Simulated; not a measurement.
Stretching the C1–C2 bond in C2H4O (SMILES CC=O) (multiplicity 1 held, fragments rigid). Energies count from the point at 1.500 Å.
Geometry at that point (charge 0, multiplicity 1):
```tsv
atom	x (Å)	y (Å)	z (Å)
C	-1.1504	0.2077	-0.1133
C	0.3187	0.2754	0.1841
O	1.1109	-0.5935	-0.0708
H	-1.4303	1.0464	-0.7576
H	-1.7156	0.3246	0.8160
H	-1.4068	-0.7352	-0.5923
H	0.6557	1.2136	0.6755
```

U- levels take the lowest unrestricted solution at each point, which mixes spins at long bonds. Active spaces are followed from a long bond inwards. Levels need not reach the same state.

Frozen-core correlation.

Programs: an electronic-structure code. Values without a source in brackets are computed.

Energies in kcal/mol.

```
R (Å)  U-HF/cc-pVTZ  U-PBE/cc-pVTZ  U-MP2/cc-pVTZ  FIC-MRCISD+Q on CASSCF(2,2)/cc-pVTZ
-----  ------------  -------------  -------------  -----------------------------------
1.200          55.3           51.5           53.1                                 54.7
1.350          10.0            9.7            9.7                                 10.3
1.500           0.0            0.0            0.0                                  0.0
1.650           6.6            4.6            5.7                                  5.3
1.800          20.4           15.0           17.9                                 17.0
2.026          45.1           33.0           39.0                                 37.4
2.251          64.0           50.0           72.9                                 55.9
2.626          73.6           73.1           92.7                                 77.8
3.001          75.5           87.9           97.4                                 89.3
3.451          75.9           94.3           98.9                                 94.9
4.051          76.0           96.7           99.5                                 96.9
4.801          76.0           97.4           99.6                                 97.4
```

Doubts at one or more of the structures used: a spin-contaminated determinant (U-HF/cc-pVTZ, U-PBE/cc-pVTZ, U-MP2/cc-pVTZ).
